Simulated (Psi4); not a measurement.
# A workflow on BH2OF (SMILES OBF), part 2 of 2

Psi4 1.11. Earlier steps stand in the parts before.

## (4) Outcome

This closing draws on all 2 parts.

```
                                                                                      quantity             value
                                  run 1, CAM-B3LYP-D3(BJ)/aug-cc-pVDZ: total energy at the end     -201.19063 Eh
                                            run 1, CAM-B3LYP-D3(BJ)/aug-cc-pVDZ: dipole moment            0.97 D
                                              run 1, CAM-B3LYP-D3(BJ)/aug-cc-pVDZ: HOMO energy         -12.08 eV
                                              run 1, CAM-B3LYP-D3(BJ)/aug-cc-pVDZ: LUMO energy           0.26 eV
                                            run 1, CAM-B3LYP-D3(BJ)/aug-cc-pVDZ: HOMO–LUMO gap          12.35 eV
                                        run 1, CAM-B3LYP-D3(BJ)/aug-cc-pVDZ: dispersion energy      -2.83 kJ/mol
                               run 2, CAM-B3LYP-D3(BJ)/aug-cc-pVDZ: lowest harmonic wavenumber          482 cm⁻¹
                              run 2, CAM-B3LYP-D3(BJ)/aug-cc-pVDZ: highest harmonic wavenumber         3839 cm⁻¹
                                        run 2, CAM-B3LYP-D3(BJ)/aug-cc-pVDZ: zero-point energy       79.4 kJ/mol
run 2, CAM-B3LYP-D3(BJ)/aug-cc-pVDZ: ideal-gas entropy at 298.15 K (symmetry number 1 as used)  60.5 cal/(mol K)
```

The optimisation (run 1, CAM-B3LYP-D3(BJ)/aug-cc-pVDZ) took 6 steps and changed the energy by -0.734 eV. All 9 modes (run 2, CAM-B3LYP-D3(BJ)/aug-cc-pVDZ) are real, so the shape is a minimum at this level.

Time and hardware: of two timed runs behind this (inputs of 5 atoms), the shorter needed 28 s of wall time and the longer 1.9 min, on one thread of AMD EPYC 9R14 (Zen 4). Launch command of the longer: `psi4 bfh2o.inp bfh2o.out -n 1`. The hosts were shared with other jobs, which can slow a run.
